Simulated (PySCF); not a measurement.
# NH3: NMR shifts at several levels of theory, part 2 of 2

PySCF 2.14.0. Atoms count from 0. Earlier steps stand in the parts before.

## Step 8: Shielding tensors: LC-wPBE/3-21G

What the job is given:

```
{"job": {"kind": "nmr", "xc": "LC-wPBE", "basis": "3-21G", "pop": false}, "charge": 0, "multiplicity": 1}
N      0.005567     0.002694     0.269341
H      0.924501    -0.196064    -0.106804
H     -0.630350    -0.700539    -0.086466
H     -0.289484     0.898682    -0.098925
```

With the program's defaults for keys left out, this is: GIAO LC-wPBE/3-21G NMR shielding, non-relativistic, gas phase.

Log:

```text
coarse grid: 2928 points
cycle   1  E = -56.1783893263  dE = -1.431e-01  |g| = 2.929e-01  |ddm| = 1.436e+00
cycle   2  E = -56.1906129981  dE = -1.222e-02  |g| = 2.005e-01  |ddm| = 3.015e-01
cycle   3  E = -56.1980874851  dE = -7.474e-03  |g| = 1.544e-02  |ddm| = 1.177e-01
cycle   4  E = -56.1981621919  dE = -7.471e-05  |g| = 1.636e-03  |ddm| = 1.961e-02
cycle   5  E = -56.1981645234  dE = -2.332e-06  |g| = 4.192e-04  |ddm| = 5.595e-03
final grid: 27112 points
cycle   6  E = -56.1954090361  dE = -8.350e-06  |g| = 3.931e-03  |ddm| = 5.996e-03
cycle   7  E = -56.1954108885  dE = -1.852e-06  |g| = 3.197e-03  |ddm| = 4.822e-03
cycle   8  E = -56.1954125736  dE = -1.685e-06  |g| = 2.147e-04  |ddm| = 1.676e-03
cycle   9  E = -56.1954126254  dE = -5.184e-08  |g| = 4.163e-05  |ddm| = 1.088e-03
cycle  10  E = -56.1954126279  dE = -2.505e-09  |g| = 1.892e-06  |ddm| = 3.110e-04
cycle  11  E = -56.1954126279  dE = -2.686e-12  |g| = 1.094e-07  |ddm| = 7.655e-06
converged SCF energy = -56.1954126279

GIAO shielding tensors (ppm)
atom      isotropic    diamagn.    paramagn.     s11        s22        s33       span
  0 N      272.216     315.247     -43.031    245.147    285.739    285.763     40.616
  1 H       33.556      30.931       2.625     27.728     29.379     43.560     15.832
  2 H       33.553      30.929       2.624     27.727     29.377     43.555     15.828
  3 H       33.554      30.929       2.625     27.728     29.378     43.557     15.829
```

Wall time 0.3 s (1 thread, shared host).

This run: δ N0 0.0, H1 -0.21 ppm (means over like atoms).

## Step 9: Nuclear shieldings: HSE06/3-21G

What the job is given:

```
{"job": {"kind": "nmr", "xc": "HSE06", "basis": "3-21G", "pop": false}, "charge": 0, "multiplicity": 1}
N      0.005567     0.002694     0.269341
H      0.924501    -0.196064    -0.106804
H     -0.630350    -0.700539    -0.086466
H     -0.289484     0.898682    -0.098925
```

Level: GIAO HSE06/3-21G NMR shielding, non-relativistic, gas phase.

Log:

```text
coarse grid: 2928 points
cycle   1  E = -56.1395111860  dE = -9.014e-02  |g| = 3.568e-01  |ddm| = 1.442e+00
cycle   2  E = -56.1305969978  dE =  8.914e-03  |g| = 4.220e-01  |ddm| = 5.468e-01
cycle   3  E = -56.1673892566  dE = -3.679e-02  |g| = 4.991e-03  |ddm| = 2.940e-01
cycle   4  E = -56.1673957318  dE = -6.475e-06  |g| = 5.253e-04  |ddm| = 6.226e-03
final grid: 27112 points
cycle   5  E = -56.1644549158  dE = -3.774e-06  |g| = 3.657e-03  |ddm| = 5.485e-03
cycle   6  E = -56.1644536329  dE =  1.283e-06  |g| = 4.485e-03  |ddm| = 5.576e-03
cycle   7  E = -56.1644576391  dE = -4.006e-06  |g| = 3.250e-05  |ddm| = 2.862e-03
cycle   8  E = -56.1644576395  dE = -4.308e-10  |g| = 1.056e-06  |ddm| = 9.023e-05
converged SCF energy = -56.1644576395

GIAO shielding tensors (ppm)
atom      isotropic    diamagn.    paramagn.     s11        s22        s33       span
  0 N      268.769     314.671     -45.903    241.108    282.586    282.612     41.503
  1 H       33.590      30.776       2.814     27.842     29.464     43.463     15.622
  2 H       33.587      30.774       2.813     27.840     29.462     43.458     15.618
  3 H       33.588      30.774       2.814     27.841     29.463     43.459     15.618
```

Wall time 0.3 s (1 thread, shared host).

In short: δ N0 0.0, H1 -0.33 ppm (means over like atoms).

## Step 10: Nuclear shieldings: revPBE/3-21G

What the job is given:

```
{"job": {"kind": "nmr", "xc": "revPBE", "basis": "3-21G", "pop": false}, "charge": 0, "multiplicity": 1}
N      0.005567     0.002694     0.269341
H      0.924501    -0.196064    -0.106804
H     -0.630350    -0.700539    -0.086466
H     -0.289484     0.898682    -0.098925
```

Method: GIAO revPBE/3-21G NMR shielding, non-relativistic, gas phase.

Log:

```text
coarse grid: 2928 points
cycle   1  E = -56.1728495786  dE = -6.807e-02  |g| = 4.147e-01  |ddm| = 1.454e+00
cycle   2  E = -56.1278586611  dE =  4.499e-02  |g| = 6.183e-01  |ddm| = 7.858e-01
cycle   3  E = -56.2104218257  dE = -8.256e-02  |g| = 7.053e-03  |ddm| = 4.858e-01
cycle   4  E = -56.2104397458  dE = -1.792e-05  |g| = 1.088e-03  |ddm| = 1.781e-02
cycle   5  E = -56.2104400028  dE = -2.570e-07  |g| = 1.085e-04  |ddm| = 1.162e-03
final grid: 27112 points
cycle   6  E = -56.2072523972  dE = -3.439e-06  |g| = 7.764e-03  |ddm| = 7.969e-03
cycle   7  E = -56.2072364856  dE =  1.591e-05  |g| = 1.176e-02  |ddm| = 1.345e-02
cycle   8  E = -56.2072645238  dE = -2.804e-05  |g| = 2.916e-05  |ddm| = 8.159e-03
cycle   9  E = -56.2072645240  dE = -1.980e-10  |g| = 1.616e-06  |ddm| = 2.714e-05
converged SCF energy = -56.2072645240

GIAO shielding tensors (ppm)
atom      isotropic    diamagn.    paramagn.     s11        s22        s33       span
  0 N      264.148     313.499     -49.351    236.189    278.114    278.140     41.951
  1 H       33.730      30.871       2.859     28.112     29.846     43.231     15.118
  2 H       33.727      30.869       2.859     28.111     29.845     43.225     15.114
  3 H       33.728      30.869       2.859     28.112     29.845     43.227     15.115
```

Run time: 0.2 s. Hardware: 1 thread, shared host.

In short: δ N0 0.0, H1 -0.45 ppm (means over like atoms).

## Step 11: Nuclear shieldings: OLYP/3-21G

What the job is given:

```
{"job": {"kind": "nmr", "xc": "OLYP", "basis": "3-21G", "pop": false}, "charge": 0, "multiplicity": 1}
N      0.005567     0.002694     0.269341
H      0.924501    -0.196064    -0.106804
H     -0.630350    -0.700539    -0.086466
H     -0.289484     0.898682    -0.098925
```

Level: GIAO OLYP/3-21G NMR shielding, non-relativistic, gas phase.

Log:

```text
coarse grid: 2928 points
cycle   1  E = -56.1635330496  dE = -6.807e-02  |g| = 4.187e-01  |ddm| = 1.457e+00
cycle   2  E = -56.1156950742  dE =  4.784e-02  |g| = 6.272e-01  |ddm| = 8.521e-01
cycle   3  E = -56.2028368294  dE = -8.714e-02  |g| = 6.462e-03  |ddm| = 5.325e-01
cycle   4  E = -56.2028517736  dE = -1.494e-05  |g| = 8.900e-04  |ddm| = 1.674e-02
cycle   5  E = -56.2028519858  dE = -2.122e-07  |g| = 2.597e-05  |ddm| = 1.496e-03
final grid: 27112 points
cycle   6  E = -56.2013911030  dE = -1.062e-05  |g| = 8.108e-03  |ddm| = 1.028e-02
cycle   7  E = -56.2013743533  dE =  1.675e-05  |g| = 1.206e-02  |ddm| = 1.433e-02
cycle   8  E = -56.2014044795  dE = -3.013e-05  |g| = 7.308e-05  |ddm| = 8.819e-03
cycle   9  E = -56.2014044809  dE = -1.349e-09  |g| = 2.417e-06  |ddm| = 8.177e-05
cycle  10  E = -56.2014044809  dE = -1.805e-12  |g| = 6.278e-07  |ddm| = 4.260e-06
converged SCF energy = -56.2014044809

GIAO shielding tensors (ppm)
atom      isotropic    diamagn.    paramagn.     s11        s22        s33       span
  0 N      263.225     313.487     -50.262    235.737    276.956    276.982     41.244
  1 H       33.731      30.841       2.890     28.134     29.893     43.166     15.032
  2 H       33.729      30.839       2.890     28.133     29.891     43.161     15.028
  3 H       33.729      30.840       2.890     28.134     29.892     43.163     15.029
```

Run time: 0.2 s. Hardware: 1 thread, shared host.

In short: δ N0 0.0, H1 -0.40 ppm (means over like atoms).

## Step 12: Nuclear shieldings: HCTH407/3-21G

What the job is given:

```
{"job": {"kind": "nmr", "xc": "HCTH407", "basis": "3-21G", "pop": false}, "charge": 0, "multiplicity": 1}
N      0.005567     0.002694     0.269341
H      0.924501    -0.196064    -0.106804
H     -0.630350    -0.700539    -0.086466
H     -0.289484     0.898682    -0.098925
```

With the program's defaults for keys left out, this is: GIAO HCTH407/3-21G NMR shielding, non-relativistic, gas phase.

Log:

```text
coarse grid: 2928 points
cycle   1  E = -56.1849035715  dE = -6.814e-02  |g| = 4.373e-01  |ddm| = 1.457e+00
cycle   2  E = -56.1379642122  dE =  4.694e-02  |g| = 6.376e-01  |ddm| = 8.344e-01
cycle   3  E = -56.2268841441  dE = -8.892e-02  |g| = 7.569e-03  |ddm| = 5.174e-01
cycle   4  E = -56.2269064005  dE = -2.226e-05  |g| = 1.622e-03  |ddm| = 2.053e-02
cycle   5  E = -56.2269069423  dE = -5.418e-07  |g| = 1.999e-04  |ddm| = 1.384e-03
final grid: 27112 points
cycle   6  E = -56.2290704755  dE = -3.943e-06  |g| = 5.234e-03  |ddm| = 7.808e-03
cycle   7  E = -56.2290638591  dE =  6.616e-06  |g| = 7.686e-03  |ddm| = 8.985e-03
cycle   8  E = -56.2290760121  dE = -1.215e-05  |g| = 4.757e-05  |ddm| = 5.491e-03
cycle   9  E = -56.2290760127  dE = -5.476e-10  |g| = 2.750e-06  |ddm| = 5.062e-05
converged SCF energy = -56.2290760127

GIAO shielding tensors (ppm)
atom      isotropic    diamagn.    paramagn.     s11        s22        s33       span
  0 N      263.915     313.983     -50.068    236.262    277.730    277.755     41.493
  1 H       33.662      30.810       2.852     28.051     29.771     43.163     15.112
  2 H       33.659      30.808       2.851     28.050     29.770     43.158     15.108
  3 H       33.660      30.808       2.852     28.051     29.770     43.160     15.109
```

Run time: 0.2 s. Hardware: 1 thread, shared host.

In short: δ N0 0.0, H1 -0.39 ppm (means over like atoms).

## Step 13: Shielding tensors: wB97X/3-21G

What the job is given:

```
{"job": {"kind": "nmr", "xc": "wB97X", "basis": "3-21G", "pop": false}, "charge": 0, "multiplicity": 1}
N      0.005567     0.002694     0.269341
H      0.924501    -0.196064    -0.106804
H     -0.630350    -0.700539    -0.086466
H     -0.289484     0.898682    -0.098925
```

Method: GIAO wB97X/3-21G NMR shielding, non-relativistic, gas phase.

Log:

```text
coarse grid: 2928 points
cycle   1  E = -56.1918019583  dE = -1.394e-01  |g| = 2.983e-01  |ddm| = 1.437e+00
cycle   2  E = -56.2037619772  dE = -1.196e-02  |g| = 2.083e-01  |ddm| = 3.082e-01
cycle   3  E = -56.2119362701  dE = -8.174e-03  |g| = 1.461e-02  |ddm| = 1.243e-01
cycle   4  E = -56.2119998334  dE = -6.356e-05  |g| = 1.421e-03  |ddm| = 1.689e-02
cycle   5  E = -56.2120015141  dE = -1.681e-06  |g| = 3.288e-04  |ddm| = 4.613e-03
final grid: 27112 points
cycle   6  E = -56.2111790247  dE = -8.844e-06  |g| = 4.384e-03  |ddm| = 7.273e-03
cycle   7  E = -56.2111806728  dE = -1.648e-06  |g| = 3.578e-03  |ddm| = 4.814e-03
cycle   8  E = -56.2111830189  dE = -2.346e-06  |g| = 1.533e-04  |ddm| = 1.891e-03
cycle   9  E = -56.2111830453  dE = -2.642e-08  |g| = 3.288e-05  |ddm| = 7.446e-04
cycle  10  E = -56.2111830470  dE = -1.658e-09  |g| = 1.548e-06  |ddm| = 2.540e-04
cycle  11  E = -56.2111830470  dE = -2.004e-12  |g| = 6.614e-08  |ddm| = 7.680e-06
converged SCF energy = -56.2111830470

GIAO shielding tensors (ppm)
atom      isotropic    diamagn.    paramagn.     s11        s22        s33       span
  0 N      270.873     315.281     -44.407    243.927    284.335    284.357     40.430
  1 H       33.626      30.958       2.668     27.841     29.482     43.554     15.712
  2 H       33.624      30.956       2.667     27.841     29.481     43.549     15.708
  3 H       33.624      30.956       2.668     27.841     29.481     43.550     15.709
```

It took 0.2 s on 1 thread, shared host.

This run: δ N0 0.0, H1 -0.22 ppm (means over like atoms).

## Step 14: Run by run: NMR shifts

Isotropic shieldings (ppm), means over like atoms, with basis size and wall time:

```
            run     H1     N0  functions   time
 mPW1PW91/3-21G  33.60  268.4         15  0.2 s
     WP04/3-21G  33.58  256.1         15  0.2 s
    B97-2/3-21G  33.66  267.1         15  0.2 s
BHandHLYP/3-21G  33.65  268.8         15  0.2 s
CAM-B3LYP/3-21G  33.58  268.7         15  0.2 s
  wB97X-D/3-21G  33.58  269.1         15  0.2 s
  LC-wPBE/3-21G  33.55  272.2         15  0.3 s
    HSE06/3-21G  33.59  268.8         15  0.3 s
   revPBE/3-21G  33.73  264.1         15  0.2 s
     OLYP/3-21G  33.73  263.2         15  0.2 s
  HCTH407/3-21G  33.66  263.9         15  0.2 s
    wB97X/3-21G  33.62  270.9         15  0.2 s
```

## Step 15: Summary of results

What follows sums up all 2 parts.

| quantity | value |
| --- | --- |
| ¹H shifts against TMS (mPW1PW91/3-21G, means over atoms taken as alike) | -0.30 ppm |
| shieldings of N (mPW1PW91/3-21G) | N0 268.4 ppm |
| range of the shielding of N0 | 256.1 to 272.2 ppm |

What this shows: Single values in the summary come from the first run of each kind that ended normally (mPW1PW91/3-21G), which need not be the best level. At mPW1PW91/3-21G: The widest tensor belongs to N0: span 41 ppm, with a paramagnetic part of -47 ppm. Across the 12 runs the shielding of N0 moves most, between 256.1 (WP04/3-21G) and 272.2 ppm (LC-wPBE/3-21G).
